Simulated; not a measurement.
# PH2+ (triplet): trial inputs and their diagnosis at angle H2–P1–H3 = 89.0°

2 inputs are run for PH2+ (triplet) as typed; the log has to tell whether the result can be used and what must change.

Method: the settings change from run to run; program: unnamed code, Gaussian basis.

19 further runs of the same task are left out: 10 that didn't finish, 9 set aside as unsound or not needed.

**1. The system**

The geometry derives from a PBE0/def2-TZVP stationary point (not a proven minimum). One angle is set to the value named; bond lengths are kept.

3 atoms, charge 1, spin multiplicity 3.

Atoms are counted from 1 here; the program's logs count them from 0.

Bond lengths: P1–H2 1.416 Å, P1–H3 1.416 Å. Angles: H2–P1–H3 89.0°.

**2. Input 1**

Input file in.yaml:

```yaml
crystal:
  periodic: [false, false, false]
  atoms:
    - {symbol: P, position_ang: [0.000000, -0.061716, 0.000000]}
    - {symbol: H, position_ang: [0.000000, 0.948262, -0.992503]}
    - {symbol: H, position_ang: [0.000000, 0.948262, 0.992503]}
basis:
  gaussian: {orbitals: "6-31++G**"}
total_charge: 1
magnetization: {spin_polarized: false, initial_magnetization: 2}
hamiltonian: {xc: {name: r2SCAN}}
correlation: {method: fic_mrcisd_q, electrons: outside_noble_gas}
scf: {omitted_lower_state_checks: [cluster_reference]}
```

On the command line:

```bash
$ dft run in.yaml --threads 1 --pin off --events-out ev --progress --plain --max-ram 2393MiB
```

Output:

```text
Error: this correlation method needs an active space: name one as the reference
```

It took 0.03 s on 1 thread of Arm Neoverse V1, shared host.

What is wrong: The run was refused. This method needs an active space and has none. Fix: add an active_space block.

**3. Input 2**

Input file in.yaml:

```yaml
crystal:
  periodic: [false, false, false]
  atoms:
    - {symbol: P, position_ang: [0.000000, -0.061716, 0.000000]}
    - {symbol: H, position_ang: [0.000000, 0.948262, -0.992503]}
    - {symbol: H, position_ang: [0.000000, 0.948262, 0.992503]}
basis:
  gaussian: {orbitals: cc-pVDZ}
total_charge: 1
magnetization: {spin_polarized: false, initial_magnetization: 2}
correlation: {method: caspt2, electrons: valence, diis_vectors: 1}
output: {forces: true}
```

Launched as before.

Output:

```text
Error: YAML parse error: error: line 11 column 23: unknown variant `caspt2`, expected one of mp2, rpa, ccsd, ccsd_t, bccd, bccd_t, ccsdt, ccsdt_q, ccsdt_q_b, ccsdtq, fci, sc_nevpt2, fic_nevpt4_sd, fic_mrcisd_q, fic_mrcisd_q_relaxed
  --> <input>:11:23
   |
 9 | total_charge: 1
10 | magnetization: {spin_polarized: false, initial_magnetization: 2}
11 | correlation: {method: caspt2, electrons: valence, diis_vectors: 1}
   |                       ^ unknown variant `caspt2`, expected one of mp2, rpa, ccsd, ccsd_t, bccd, bccd_t, ccsdt, ccsdt_q, ccsdt_q_b, ccsdtq, fci, sc_nevpt2, fic_nevpt4_sd, fic_mrcisd_q, fic_mrcisd_q_relaxed
12 | output: {forces: true}
   |
```

Run time: 0.03 s. Hardware: 1 thread of Arm Neoverse V1, shared host.

What is wrong: The run was refused. The method's name isn't one that the program knows. To mend it, name one from the list in the message.

**4. How the runs ended**

```csv
input,level,ended,cause,time
1,'fic_mrcisd_q'/6-31++G**,refused,this method needs an active space and has none,0.03 s
2,'caspt2'/cc-pVDZ,refused,the method's name isn't one that the program knows,0.03 s
```

2 refused.
